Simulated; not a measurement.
Input file:

```yaml
crystal:
  periodic: [false, false, false]
  atoms:
    - {symbol: B, position_ang: [0.000000, 0.000000, 0.342609]}
    - {symbol: S, position_ang: [0.000000, 0.000000, -3.541643]}
    - {symbol: H, position_ang: [0.000000, 0.000000, 3.199034]}
basis:
  gaussian: {orbitals: 6-31G}
correlation: {active_space: {ras: {orbitals: [11, 0, 13], electrons: 22, max_holes: 2, max_particles: 2}, fixed_orbitals: true}}
output: {forces: true}
```

```sh
$ dft run in.yaml --threads 1 --pin off --events-out ev --progress --plain --max-ram 2393MiB
```

(1) Roughly how long does this take on 1 thread of Arm Neoverse V1, shared host, and how much host memory?

```
298 factors; integrals over basis functions are off by at most 2.6e-4 eV
mean field evaluation 1: about -11471.5867 eV, gradient 3.4e1 eV
mean field evaluation 2: about -11471.5869 eV, gradient 3.4e1 eV
mean field evaluation 4: about -11486.9624 eV, gradient 2.6e1 eV
mean field evaluation 8: about -11492.3139 eV, gradient 1.0e0 eV
mean field evaluation 16: about -11492.3261 eV, gradient 3.0e-1 eV
mean field evaluation 32: about -11488.8473 eV, gradient 1.0e0 eV
mean field evaluation 64: about -11492.4050 eV, gradient 3.0e-2 eV
mean field evaluation 96: about -11492.0170 eV, gradient 6.1e0 eV
mean field evaluation 128: about -11492.3201 eV, gradient 2.3e-1 eV
mean field -11492.40498779 eV, -422.3380934694 hartree, gradient 1.6e-6 eV, S^2 0.000000; 10 other end points of the search recorded, 0 dependent functions left out
reference -11492.40498779 eV, -422.3380934694 hartree; 11, 11 occupied and 13, 13 virtual orbitals, 298 factors
state -11496.45758503 eV, -422.4870236708 hartree
the calculation of the forces begins
mean field evaluation 160: about -11492.4050 eV, gradient 1.6e-6 eV
Total energy: -11496.45758503 eV, -422.4870236708 hartree
Atom 0 at     0.000000     0.000000     0.342609 Å, force    -0.000000    -0.000000     0.933189 eV/Å
Atom 1 at     0.000000     0.000000    -3.541643 Å, force     0.000000     0.000000     0.308120 eV/Å
Atom 2 at     0.000000     0.000000     3.199034 Å, force     0.000000     0.000000    -1.241309 eV/Å
Dipole moment:    -0.000000    -0.000000     0.017264 e Å
```

Natural occupations: 2.0000 2.0000 1.9999 1.9999 1.9999 1.9999 1.9855 1.9783 1.9783 1.9276 1.6884 0.3119 0.0396 0.0313 0.0313 0.0071 0.0071 0.0052 0.0041 0.0033 0.0008 0.0004 0.0001 0.0001.

Forces (eV/Å):
```
B    0.000  0.000  0.933
S    0.000  0.000  0.308
H    0.000  0.000 -1.241
```

Results:

(1) 1.9 s wall and 0.19 GiB.
